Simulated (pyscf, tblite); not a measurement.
## Routes from H₂C=CH–OH + OH•

Candidate steps break at most two bonds and form at most two. Each was searched with GFN2-xTB (tblite) first. PySCF, gas phase, ωB97X-D3(BJ)/def2-SVP geometries. Energies: ωB97M-D3(BJ)/def2-TZVP, eV, from the separated reactants, doublet surface.

```csv
products,type,ΔE‡,ΔE,ΔG‡ 298 K,ΔG‡ 900 K,ν‡ (cm⁻¹)
•H₂C–CH₂–O–OH,addition across a multiple bond or ene-type step,3.17,+1.34,3.40,4.07,1785i
H₂C=CH–O–OH + H•,substitution at O,3.42,+2.86,3.65,4.42,1725i
```

Row 1: On the reactant side the descent ends in a complex (not fully relaxed), 0.17 eV under the separated species and 3.32 eV under the saddle at ωB97X-D3(BJ)/def2-TZVP. Row 2: On the reactant side the descent ends in a complex, 0.17 eV under the separated species and 3.61 eV under the saddle at ωB97X-D3(BJ)/def2-TZVP. 

Candidates for which no direct saddle was found, with how the search ended (this doesn't prove that none exists):
- •H₂C–CH(OH)–OH: search ended on a saddle between other species
- HO–CH•–CH₂–OH: search ended on a saddle between other species
- H₃C–CH=O + OH: reactants did not stay apart at GFN2-xTB

Neither row is the main route: OH• adds to C=C bonds with little or no barrier, giving the first two radicals of the list above, and these searches missed that. Abstraction by the radical was not located in this set either and also often lies lower. Plain bond fissions and candidates not yet searched are not listed, and one of them may be faster. Each barrier is that of the saddle found; lower ones may exist. An unrestricted DFT solution here is markedly spin-contaminated. Left out: orbital degeneracy and the spin-orbit lowering of OH.
